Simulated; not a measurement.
`[CH2]C(F)F` radical. Charge 0, multiplicity 2.

```xyz
7

C     0.3168   -0.5375    0.6365
C    -0.2362    0.3588   -0.3941
F     0.6298    1.3747   -0.6630
F    -0.4533   -0.3187   -1.5543
H     0.0283   -1.5787    0.6458
H     0.9071   -0.1209    1.4400
H    -1.1925    0.8223   -0.1109
```

Give the diagnostics of a CCSD(T)/def2-TZVPP run (frozen core, the Gaussian-basis code of the program). (An estimate is asked.)

The program gave: T1 = 0.0118, largest single amplitude 0.018, largest double 0.022, (T) share of the correlation energy 3.1 %, 10 CCSD cycles. ⟨S²⟩ of the UHF reference is 0.762 against 0.75 for a pure state. T1 lies under the customary mark of 0.045 for open shells.
